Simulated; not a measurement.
A run for the program: R-B3LYP/def2-TZVPPD on CH4 (SMILES C). Files ending in .json are basis or fitting sets from the Basis Set Exchange.

Input:
```yaml
crystal:
  periodic: [false, false, false]
  atoms:
    - {symbol: C, position_ang: [-0.13230039, -0.15104245, 3.79039322]}
    - {symbol: H, position_ang: [0.84418166, 0.26132314, 3.53989616]}
    - {symbol: H, position_ang: [-0.21864901, -0.24695871, 4.87178049]}
    - {symbol: H, position_ang: [-0.91310926, 0.51319526, 3.42231734]}
    - {symbol: H, position_ang: [-0.24201324, -1.13205767, 3.33001444]}
basis:
  gaussian:
    orbitals: def2-TZVPPD.json
hamiltonian:
  xc: {name: B3LYP}
scf: {lower_state_search: off}
```

**Question.** Give the final energy of this run.

**Answer.** -40.5392 hartree.
